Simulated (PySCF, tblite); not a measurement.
# C4HN: diradical character, part 3 of 4

tblite 0.8.0 and PySCF 2.14.0. Atoms count from 0. Earlier steps stand in the parts before.

## 12. Diradical character: CAM-B3LYP/6-31+G*, geometry of multiplicity 3

What the job is given:

```
{"job": {"kind": "bs", "xc": "CAM-B3LYP", "basis": "6-31+G*", "rks": true, "grid": 1, "x2c": false}, "charge": 0, "high_spin_multiplicity": 3}
C      1.228798    -1.485775    -0.163432
C      0.437654    -0.529138     0.020204
C     -0.382277     0.462797     0.210401
C     -1.220417     1.478263     0.405115
N     -1.965533     2.382048     0.578327
H      1.907920    -2.304215    -0.320765
```

With the program's defaults for keys left out, this is: CAM-B3LYP/6-31+G* high-spin, broken-symmetry and restricted single points, gas phase.

Standard output:

```text
high-spin state, multiplicity 3
final grid: 28312 points
cycle   1  E = -207.4113401008  dE =  8.546e-01  |g| = 3.033e-01  |ddm| = 3.690e+02
cycle   2  E = -207.3129086144  dE =  9.843e-02  |g| = 5.790e-01  |ddm| = 6.988e+00
cycle   3  E = -207.4786967582  dE = -1.658e-01  |g| = 4.690e-02  |ddm| = 2.245e+00
cycle   4  E = -207.4815807484  dE = -2.884e-03  |g| = 4.282e-02  |ddm| = 3.715e-01
cycle   5  E = -207.4830747747  dE = -1.494e-03  |g| = 1.952e-02  |ddm| = 1.274e-01
cycle   6  E = -207.4838169611  dE = -7.422e-04  |g| = 9.529e-03  |ddm| = 1.471e-01
cycle   7  E = -207.4839607173  dE = -1.438e-04  |g| = 4.634e-03  |ddm| = 8.019e-02
cycle   8  E = -207.4839976188  dE = -3.690e-05  |g| = 1.505e-03  |ddm| = 4.250e-02
cycle   9  E = -207.4840041916  dE = -6.573e-06  |g| = 7.690e-04  |ddm| = 2.259e-02
cycle  10  E = -207.4840056438  dE = -1.452e-06  |g| = 4.232e-04  |ddm| = 9.733e-03
cycle  11  E = -207.4840060077  dE = -3.639e-07  |g| = 1.342e-04  |ddm| = 5.753e-03
cycle  12  E = -207.4840060476  dE = -3.983e-08  |g| = 8.333e-05  |ddm| = 1.134e-03
cycle  13  E = -207.4840060662  dE = -1.862e-08  |g| = 4.989e-05  |ddm| = 8.375e-04
cycle  14  E = -207.4840060702  dE = -4.038e-09  |g| = 2.679e-05  |ddm| = 4.637e-04
converged SCF energy = -207.4840060702

broken-symmetry state, M_S = 0, start: spins of the second site flipped
final grid: 28312 points
cycle   1  E = -207.4676105867  dE = -6.765e-03  |g| = 2.622e-02  |ddm| = 1.220e-01
cycle   2  E = -207.4690746102  dE = -1.464e-03  |g| = 1.589e-02  |ddm| = 8.140e-02
cycle   3  E = -207.4693896679  dE = -3.151e-04  |g| = 1.905e-02  |ddm| = 9.363e-02
cycle   4  E = -207.4696857985  dE = -2.961e-04  |g| = 4.713e-03  |ddm| = 7.259e-02
cycle   5  E = -207.4697040995  dE = -1.830e-05  |g| = 1.998e-03  |ddm| = 3.709e-02
cycle   6  E = -207.4697093355  dE = -5.236e-06  |g| = 1.242e-03  |ddm| = 1.173e-02
cycle   7  E = -207.4697109641  dE = -1.629e-06  |g| = 4.723e-04  |ddm| = 8.596e-03
cycle   8  E = -207.4697112778  dE = -3.137e-07  |g| = 1.994e-04  |ddm| = 3.937e-03
cycle   9  E = -207.4697113530  dE = -7.523e-08  |g| = 7.620e-05  |ddm| = 2.162e-03
cycle  10  E = -207.4697113598  dE = -6.813e-09  |g| = 4.228e-05  |ddm| = 3.888e-04
converged SCF energy = -207.4697113598

<S^2> high spin = 2.1304, broken symmetry = 1.0606
E(HS) - E(BS) = -3137.33 cm-1
J_noodleman = 3137.33 cm-1
J_unprojected = 1568.66 cm-1
J_yamaguchi = 2932.46 cm-1

restricted closed-shell singlet
final grid: 28312 points
cycle   1  E = -207.4438315194  dE = -3.011e-03  |g| = 1.955e-02  |ddm| = 1.740e-01
cycle   2  E = -207.4441152722  dE = -2.838e-04  |g| = 1.641e-02  |ddm| = 1.102e-01
cycle   3  E = -207.4441932427  dE = -7.797e-05  |g| = 1.008e-02  |ddm| = 9.056e-02
cycle   4  E = -207.4442323339  dE = -3.909e-05  |g| = 4.227e-03  |ddm| = 6.180e-02
cycle   5  E = -207.4442378841  dE = -5.550e-06  |g| = 1.518e-03  |ddm| = 2.423e-02
cycle   6  E = -207.4442385666  dE = -6.824e-07  |g| = 5.896e-04  |ddm| = 4.429e-03
cycle   7  E = -207.4442386764  dE = -1.099e-07  |g| = 1.798e-04  |ddm| = 2.959e-03
cycle   8  E = -207.4442386945  dE = -1.809e-08  |g| = 6.542e-05  |ddm| = 1.777e-03
cycle   9  E = -207.4442386969  dE = -2.426e-09  |g| = 2.674e-05  |ddm| = 4.562e-04
converged SCF energy = -207.4442386969
```

It took 10 s on 1 thread of Arm Neoverse N1, shared host; peak memory 0.38 GiB.

From this job:

| quantity | value |
| --- | --- |
| J (Yamaguchi) | 2932 cm⁻¹ |
| low less high spin, projected | 17.9 kcal/mol |
| closed shell less high spin (no spin gap: the broken-symmetry state lies far lower) | 25.0 kcal/mol |

## 13. Diradical character: CASSCF and SC-NEVPT2/def2-SVP (2,2), geometry of multiplicity 1

What the job is given:

```
{"job": {"kind": "cas", "basis": "def2-SVP", "active": "magnetic"}, "charge": 0, "high_spin_multiplicity": 3}
C      1.224702    -1.485495    -0.162669
C      0.436800    -0.529990     0.020284
C     -0.381406     0.462692     0.210218
C     -1.216990     1.478640     0.404526
N     -1.959729     2.382948     0.577378
H      1.902767    -2.304816    -0.319886
```

With the program's defaults for keys left out, this is: CASSCF and SC-NEVPT2/def2-SVP spin states, gas phase.

Standard output:

```text
start orbitals: natural orbitals of the high-spin HF determinant (converged)
active space: 2 electrons in 2 orbitals, 15 closed; orbitals optimised for multiplicities 3 1
macro   0  E = -206.1298908021  dE =  0.000e+00  |g| = 1.524e-01
macro   1  E = -206.1357204877  dE = -5.830e-03  |g| = 6.683e-02
macro   2  E = -206.1378262484  dE = -2.106e-03  |g| = 4.943e-02
macro   3  E = -206.1383124438  dE = -4.862e-04  |g| = 3.292e-02
macro   4  E = -206.1384767243  dE = -1.643e-04  |g| = 1.234e-02
macro   5  E = -206.1385047500  dE = -2.803e-05  |g| = 7.998e-03
macro   6  E = -206.1385210861  dE = -1.634e-05  |g| = 5.056e-03
macro   7  E = -206.1385347333  dE = -1.365e-05  |g| = 3.966e-03
macro   8  E = -206.1385369745  dE = -2.241e-06  |g| = 1.856e-03
macro   9  E = -206.1385372929  dE = -3.184e-07  |g| = 4.062e-04
macro  10  E = -206.1385373109  dE = -1.800e-08  |g| = 1.449e-04
CASSCF converged, mean energy = -206.1385373109
2S+1 = 3  root 0  E(CAS) = -206.15137616  E(NEVPT2) = -206.81172952  occupations 1.000 1.000
2S+1 = 1  root 0  E(CAS) = -206.12569847  E(NEVPT2) = -206.78421774  occupations 1.000 1.000
2S+1 = 1  root 1  E(CAS) = -206.12569847  E(NEVPT2) = -206.78421809  occupations 1.000 1.000
2S+1 = 1  root 2  E(CAS) = -206.10002078  E(NEVPT2) = -206.76177606  occupations 1.000 1.000
D(spin-spin) = 0.3507 cm-1, E/D = 0.000
D(spin-orbit) = 0.0946 cm-1, D(total) = 0.4454 cm-1, E/D = 0.000
```

Wall time 2.2 s (1 thread of Arm Neoverse N1, shared host); peak memory 0.38 GiB.

Key values:

| quantity | value |
| --- | --- |
| J (CASSCF) | 2818 cm⁻¹ |
| J (NEVPT2) | 3019 cm⁻¹ |
| low less high spin (NEVPT2) | 17.3 kcal/mol |
| diradical index y0 | 1.00 |
| zero-field D | 0.445 cm⁻¹ |

## 14. Diradical character: CASSCF and SC-NEVPT2/def2-SVP (8,8), geometry of multiplicity 1

Settings changed since step 13:

```diff
@@ -1,2 +1,2 @@
-{"job": {"kind": "cas", "basis": "def2-SVP", "active": "magnetic"}, "charge": 0, "high_spin_multiplicity": 3}
+{"job": {"kind": "cas", "basis": "def2-SVP", "active": "natural", "max": 8}, "charge": 0, "high_spin_multiplicity": 3}
 C      1.224702    -1.485495    -0.162669
```

With the program's defaults for keys left out, this is: CASSCF and SC-NEVPT2/def2-SVP spin states, gas phase.

Standard output:

```text
start orbitals: natural orbitals of the high-spin HF determinant (converged)
active space: 8 electrons in 8 orbitals, 12 closed; orbitals optimised for multiplicities 3 1
macro   0  E = -206.2464726134  dE =  0.000e+00  |g| = 8.684e-02
macro   1  E = -206.2490901180  dE = -2.618e-03  |g| = 3.306e-02
macro   2  E = -206.2499596132  dE = -8.695e-04  |g| = 2.244e-02
macro   3  E = -206.2507200561  dE = -7.604e-04  |g| = 2.980e-02
macro   4  E = -206.2477870096  step rejected
macro   5  E = -206.2517575899  dE = -1.038e-03  |g| = 5.027e-02
macro   6  E = -206.2522516309  dE = -4.940e-04  |g| = 9.615e-02
macro   7  E = -206.2541871243  dE = -1.935e-03  |g| = 5.544e-02
macro   8  E = -206.2568386258  dE = -2.652e-03  |g| = 3.405e-02
macro   9  E = -206.2578816560  dE = -1.043e-03  |g| = 4.196e-02
macro  10  E = -206.2589081900  dE = -1.027e-03  |g| = 4.476e-02
macro  11  E = -206.2615265064  dE = -2.618e-03  |g| = 9.487e-02
macro  12  E = -206.2628450412  dE = -1.319e-03  |g| = 2.395e-02
macro  13  E = -206.2630720498  dE = -2.270e-04  |g| = 1.109e-02
macro  14  E = -206.2631645520  dE = -9.250e-05  |g| = 1.013e-02
macro  15  E = -206.2632597478  dE = -9.520e-05  |g| = 8.714e-03
macro  16  E = -206.2632984811  dE = -3.873e-05  |g| = 5.328e-03
macro  17  E = -206.2633133177  dE = -1.484e-05  |g| = 2.034e-03
macro  18  E = -206.2633153567  dE = -2.039e-06  |g| = 8.820e-04
macro  19  E = -206.2633155747  dE = -2.179e-07  |g| = 3.654e-04
macro  20  E = -206.2633156134  dE = -3.868e-08  |g| = 1.399e-04
CASSCF converged, mean energy = -206.2633156134
2S+1 = 3  root 0  E(CAS) = -206.27805260  E(NEVPT2) = -206.79278266  occupations 1.943 1.930 1.910 1.003 1.003 0.093 0.066 0.050
2S+1 = 3  root 1  E(CAS) = -206.13258797  occupations 1.924 1.911 1.405 1.267 1.002 0.353 0.074 0.064
2S+1 = 1  root 0  E(CAS) = -206.24857863  E(NEVPT2) = -206.76387424  occupations 1.947 1.933 1.913 1.006 1.005 0.091 0.061 0.044
2S+1 = 1  root 1  E(CAS) = -206.23892567  occupations 1.945 1.939 1.919 1.240 0.790 0.070 0.064 0.033
2S+1 = 1  root 2  E(CAS) = -206.21275522  occupations 1.953 1.930 1.926 1.246 0.780 0.076 0.052 0.036
D(spin-spin) = 0.6022 cm-1, E/D = 0.011
D(spin-orbit) = 0.0981 cm-1, D(total) = 0.7002 cm-1, E/D = 0.009
```

It took 8.1 s on 1 thread of Arm Neoverse N1, shared host; peak memory 0.38 GiB.

In short:

```
                   quantity          value
                 J (CASSCF)      3234 cm⁻¹
                 J (NEVPT2)      3172 cm⁻¹
low less high spin (NEVPT2)  18.1 kcal/mol
         diradical index y0           1.00
               zero-field D     0.700 cm⁻¹
```

## 15. Diradical character: CASSCF and SC-NEVPT2/def2-SVP (4,4), geometry of multiplicity 1

What the job is given:

```
{"job": {"kind": "cas", "basis": "def2-SVP", "active": "natural", "max": 4, "thr": 0.006, "orbitals": "high"}, "charge": 0, "high_spin_multiplicity": 3}
C      1.224702    -1.485495    -0.162669
C      0.436800    -0.529990     0.020284
C     -0.381406     0.462692     0.210218
C     -1.216990     1.478640     0.404526
N     -1.959729     2.382948     0.577378
H      1.902767    -2.304816    -0.319886
```

Level: CASSCF and SC-NEVPT2/def2-SVP spin states, gas phase.

Standard output:

```text
start orbitals: natural orbitals of the high-spin HF determinant (converged)
active space: 4 electrons in 4 orbitals, 14 closed; orbitals optimised for multiplicities 3
macro   0  E = -206.1667008769  dE =  0.000e+00  |g| = 1.207e-01
macro   1  E = -206.1705477048  dE = -3.847e-03  |g| = 4.979e-02
macro   2  E = -206.1724574150  dE = -1.910e-03  |g| = 3.846e-02
macro   3  E = -206.1734799033  dE = -1.022e-03  |g| = 3.663e-02
macro   4  E = -206.1749084631  dE = -1.429e-03  |g| = 7.492e-02
macro   5  E = -206.1769624461  dE = -2.054e-03  |g| = 5.201e-02
macro   6  E = -206.1817843256  dE = -4.822e-03  |g| = 8.758e-02
macro   7  E = -206.1835760074  dE = -1.792e-03  |g| = 3.568e-02
macro   8  E = -206.1843545644  dE = -7.786e-04  |g| = 2.201e-02
macro   9  E = -206.1846223567  dE = -2.678e-04  |g| = 1.717e-02
macro  10  E = -206.1847361593  dE = -1.138e-04  |g| = 7.982e-03
macro  11  E = -206.1847478807  dE = -1.172e-05  |g| = 5.718e-03
macro  12  E = -206.1847515012  dE = -3.620e-06  |g| = 1.754e-03
macro  13  E = -206.1847529085  dE = -1.407e-06  |g| = 1.300e-03
macro  14  E = -206.1847538392  dE = -9.307e-07  |g| = 7.172e-04
macro  15  E = -206.1847539849  dE = -1.457e-07  |g| = 3.325e-04
macro  16  E = -206.1847540482  dE = -6.329e-08  |g| = 2.314e-04
CASSCF converged, mean energy = -206.1847540482
2S+1 = 3  root 0  E(CAS) = -206.18475405  E(NEVPT2) = -206.80098471  occupations 1.928 1.000 1.000 0.072
2S+1 = 3  root 1  E(CAS) = -206.02315818  E(NEVPT2) = -206.64204477  occupations 1.508 1.186 1.000 0.306
2S+1 = 1  root 0  E(CAS) = -206.15595384  E(NEVPT2) = -206.77238121  occupations 1.933 1.000 1.000 0.067
2S+1 = 1  root 1  E(CAS) = -206.14575873  E(NEVPT2) = -206.77374425  occupations 1.946 1.189 0.830 0.035
2S+1 = 1  root 2  E(CAS) = -206.12082749  E(NEVPT2) = -206.75385067  occupations 1.948 1.200 0.812 0.039
D(spin-spin) = 0.4608 cm-1, E/D = 0.015
D(spin-orbit) = 0.0945 cm-1, D(total) = 0.5553 cm-1, E/D = 0.013
```

Run time: 1.5 s. Hardware: 1 thread of Arm Neoverse N1, shared host; peak memory 0.38 GiB.

J and the spin gap of this run are not to be taken as properties: the orbitals were optimised for multiplicity 3 alone, so the other state lies too high.

## 16. Diradical character: HF/def2-SVP, geometry of multiplicity 1

What the job is given:

```
{"job": {"kind": "bs", "xc": "HF", "basis": "def2-SVP", "rks": true, "grid": 1}, "charge": 0, "high_spin_multiplicity": 3}
C      1.224702    -1.485495    -0.162669
C      0.436800    -0.529990     0.020284
C     -0.381406     0.462692     0.210218
C     -1.216990     1.478640     0.404526
N     -1.959729     2.382948     0.577378
H      1.902767    -2.304816    -0.319886
```

Method: HF/def2-SVP high-spin, broken-symmetry and restricted single points, gas phase.

Standard output:

```text
high-spin state, multiplicity 3
final grid: 61200 points
cycle   1  E = -206.0279474888  dE =  1.095e+00  |g| = 4.196e-01  |ddm| = 2.327e+00
cycle   2  E = -206.1177602855  dE = -8.981e-02  |g| = 3.506e-01  |ddm| = 6.477e-01
cycle   3  E = -206.1812984652  dE = -6.354e-02  |g| = 1.060e-01  |ddm| = 3.479e-01
cycle   4  E = -206.1990447829  dE = -1.775e-02  |g| = 6.651e-02  |ddm| = 2.055e-01
cycle   5  E = -206.2091359583  dE = -1.009e-02  |g| = 4.654e-02  |ddm| = 1.376e-01
cycle   6  E = -206.2163185367  dE = -7.183e-03  |g| = 2.666e-02  |ddm| = 1.481e-01
cycle   7  E = -206.2189825254  dE = -2.664e-03  |g| = 1.423e-02  |ddm| = 1.010e-01
cycle   8  E = -206.2197613112  dE = -7.788e-04  |g| = 7.893e-03  |ddm| = 4.798e-02
cycle   9  E = -206.2200112397  dE = -2.499e-04  |g| = 3.605e-03  |ddm| = 3.231e-02
cycle  10  E = -206.2200495487  dE = -3.831e-05  |g| = 1.813e-03  |ddm| = 1.233e-02
cycle  11  E = -206.2200599441  dE = -1.040e-05  |g| = 8.302e-04  |ddm| = 6.079e-03
cycle  12  E = -206.2200623469  dE = -2.403e-06  |g| = 3.620e-04  |ddm| = 3.204e-03
cycle  13  E = -206.2200627343  dE = -3.874e-07  |g| = 1.349e-04  |ddm| = 1.427e-03
cycle  14  E = -206.2200627788  dE = -4.451e-08  |g| = 5.568e-05  |ddm| = 4.930e-04
cycle  15  E = -206.2200627824  dE = -3.576e-09  |g| = 2.564e-05  |ddm| = 1.065e-04
converged SCF energy = -206.2200627824

broken-symmetry state, M_S = 0, start: spins of the second site flipped
final grid: 28312 points
cycle   1  E = -206.1570059501  dE = -2.712e-02  |g| = 7.113e-02  |ddm| = 1.803e-01
cycle   2  E = -206.1659114129  dE = -8.905e-03  |g| = 4.614e-02  |ddm| = 1.038e-01
cycle   3  E = -206.1717543516  dE = -5.843e-03  |g| = 2.558e-02  |ddm| = 1.118e-01
cycle   4  E = -206.1733243004  dE = -1.570e-03  |g| = 1.447e-02  |ddm| = 5.992e-02
cycle   5  E = -206.1738143073  dE = -4.900e-04  |g| = 8.103e-03  |ddm| = 3.207e-02
cycle   6  E = -206.1740475860  dE = -2.333e-04  |g| = 4.909e-03  |ddm| = 2.503e-02
cycle   7  E = -206.1741357749  dE = -8.819e-05  |g| = 2.058e-03  |ddm| = 1.914e-02
cycle   8  E = -206.1741498868  dE = -1.411e-05  |g| = 1.084e-03  |ddm| = 7.186e-03
cycle   9  E = -206.1741536352  dE = -3.748e-06  |g| = 6.538e-04  |ddm| = 3.054e-03
cycle  10  E = -206.1741553178  dE = -1.683e-06  |g| = 3.374e-04  |ddm| = 2.284e-03
cycle  11  E = -206.1741558341  dE = -5.163e-07  |g| = 1.438e-04  |ddm| = 1.497e-03
cycle  12  E = -206.1741559166  dE = -8.244e-08  |g| = 5.789e-05  |ddm| = 6.427e-04
cycle  13  E = -206.1741559265  dE = -9.961e-09  |g| = 3.067e-05  |ddm| = 1.952e-04
converged SCF energy = -206.1741559265

<S^2> high spin = 2.7274, broken symmetry = 1.3136
E(HS) - E(BS) = -10075.39 cm-1
J_noodleman = 10075.39 cm-1
J_unprojected = 5037.70 cm-1
J_yamaguchi = 7126.37 cm-1

restricted closed-shell singlet
final grid: 28312 points
cycle   1  E = -206.1247038901  dE = -1.733e-02  |g| = 6.453e-02  |ddm| = 2.257e-01
cycle   2  E = -206.1283481758  dE = -3.644e-03  |g| = 3.386e-02  |ddm| = 1.111e-01
cycle   3  E = -206.1295821002  dE = -1.234e-03  |g| = 1.992e-02  |ddm| = 6.949e-02
cycle   4  E = -206.1298878977  dE = -3.058e-04  |g| = 7.184e-03  |ddm| = 3.780e-02
cycle   5  E = -206.1299245792  dE = -3.668e-05  |g| = 3.177e-03  |ddm| = 1.225e-02
cycle   6  E = -206.1299356587  dE = -1.108e-05  |g| = 1.725e-03  |ddm| = 7.066e-03
cycle   7  E = -206.1299386588  dE = -3.000e-06  |g| = 6.429e-04  |ddm| = 4.108e-03
cycle   8  E = -206.1299392919  dE = -6.331e-07  |g| = 2.504e-04  |ddm| = 2.167e-03
cycle   9  E = -206.1299393436  dE = -5.173e-08  |g| = 8.245e-05  |ddm| = 5.932e-04
cycle  10  E = -206.1299393512  dE = -7.563e-09  |g| = 4.524e-05  |ddm| = 1.795e-04
converged SCF energy = -206.1299393512
```

Wall time 1.2 s (1 thread of Arm Neoverse N1, shared host); peak memory 0.38 GiB.

The high-spin determinant is itself spin-contaminated (⟨S²⟩ 2.73 against 2.00), which the projection doesn't allow for.

From this job:

```csv
quantity,value
J (Yamaguchi),7126 cm⁻¹
"low less high spin, projected",55.6 kcal/mol
closed shell less high spin (no spin gap: the broken-symmetry state lies far lower),56.6 kcal/mol
```

(Part 3 of 4 ends here.)
